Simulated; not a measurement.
The input, for the program:

```yaml
crystal:
  periodic: [false, false, false]
  atoms:
    - {symbol: Ru, position_ang: [0.000000, 0.000000, 0.000000]}
    - {symbol: H, position_ang: [0.000000, 0.000000, 1.753200]}
basis:
  gaussian: {orbitals: def2-TZVPP}
magnetization: {spin_polarized: false, initial_magnetization: 7}
correlation: {method: ccsdt_q, electrons: outside_noble_gas}
```

```sh
$ dft run in.yaml --threads 2 --pin off --events-out ev --progress --plain --max-ram 24576MiB --backend cuda --devices 0, --max-vram 18GiB
```

Log:

```
820 factors; integrals over basis functions are off by at most 2.0e-7 eV
mean field evaluation 1: about -2568.1848 eV, gradient 2.7e1 eV
mean field evaluation 2: about -2568.2580 eV, gradient 2.7e1 eV
mean field evaluation 4: about -2572.3923 eV, gradient 4.3e0 eV
mean field evaluation 8: about -2572.5045 eV, gradient 3.2e-1 eV
mean field evaluation 16: about -2572.5105 eV, gradient 1.2e-6 eV
mean field evaluation 32: about -2572.5105 eV, gradient 7.3e-5 eV
mean field evaluation 64: about -2571.4356 eV, gradient 1.0e0 eV
mean field evaluation 96: about -2571.3762 eV, gradient 1.2e-1 eV
mean field evaluation 128: about -2571.3637 eV, gradient 8.3e-2 eV
mean field evaluation 160: about -2572.5105 eV, gradient 2.3e-3 eV
...
cycle  11  -4.61303595 eV  change    7.4e-5 eV  update   1.7e-4
cycle  12  -4.61292423 eV  change    1.1e-4 eV  update   7.9e-5
cycle  13  -4.61297690 eV  change   -5.3e-5 eV  update   4.3e-5
cycle  14  -4.61293106 eV  change    4.6e-5 eV  update   2.9e-5
cycle  15  -4.61293641 eV  change   -5.4e-6 eV  update   1.8e-5
cycle  16  -4.61294214 eV  change   -5.7e-6 eV  update   1.1e-5
cycle  17  -4.61294892 eV  change   -6.8e-6 eV  update   6.0e-6
cycle  18  -4.61295043 eV  change   -1.5e-6 eV  update   3.1e-6
cycle  19  -4.61294747 eV  change    3.0e-6 eV  update   1.7e-6
cycle  20  -4.61294671 eV  change    7.6e-7 eV  update   1.0e-6
perturbative correction -0.00417441 eV, -0.0001534066 hartree
Total energy: -2577.12765044 eV, -94.7076943139 hartree
```

Ran on 2 threads of AMD EPYC 7R13 with a shared H100 80 GB, shared host: 16 s wall, 0.86 GiB peak host memory.
